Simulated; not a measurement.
Compare A (`CC1=CS1`) with its isomer B (`C#CSC`).

Program: an electronic-structure code. Geometries: PBE0-D4/def2-TZVP. ΔE: electronic, gas phase. CCSD(T)/CBS is the MP2 limit (def2-TZVPP, def2-QZVPP) plus CCSD(T) − MP2 in def2-TZVPP, frozen cores. DFT in def2-TZVPP. B3LYP here is the variant with VWN-RPA as its local correlation; programs differ in this.

(1) Which isomer does CCSD(T)/CBS put lower? Give the gap. (Estimate.)

(2) Give E(B) − E(A) in kJ/mol with CCSD(T)/def2-TZVPP, B3LYP, CCSD/def2-TZVPP, PBE-D4, BLYP-D4, LDA (SPW92), PBE0-D4. (Estimate.)

(3) Does the order hold for the free energy at 298.15 K (harmonic terms from PBE0-D4)? (Estimate.)

Largest T1 diagnostic: 0.012.

Results:

(1) The calculation gave: B, by 40.2 kJ/mol.

(2) Computed: CCSD(T)/def2-TZVPP -42.8, B3LYP -44.4, CCSD/def2-TZVPP -45.3, PBE-D4 -28.2, BLYP-D4 -45.3, LDA (SPW92) -18.4, PBE0-D4 -27.5. None reverses the order clearly.

(3) The program gave: Yes: G(B) − G(A) = -43.0 kJ/mol.

In def2-TZVPP, CCSD(T) changes the Hartree–Fock value by +16.2 kJ/mol (the triples alone add +2.5 kJ/mol) and MP2 changes it by +16.7 kJ/mol. Leaving LDA and LC-ωPBE aside and taking each functional with its dispersion term where it has one, the values, not all of them listed here, spread over 18.9 kJ/mol, from B2PLYP to PBE0-D4. LDA lies +10.4 kJ/mol from PBE without D4.

Wall times of runs on species here (8 atoms): BLYP-D4/def2-TZVPP single point (2 runs), 1.8 to 2 s each; PBE0-D4/def2-TZVPP single point (2 runs), 2.1 to 2.4 s each; PBE0-D4/def2-TZVP relaxation (2 runs), 19 to 21 s each; PBE0-D4/def2-TZVP vibrational analysis (2 runs), 80 to 93 s each. They ran on 2 threads of Arm Neoverse V1 or Arm Neoverse V2. The hosts were shared, and the program was a development build.
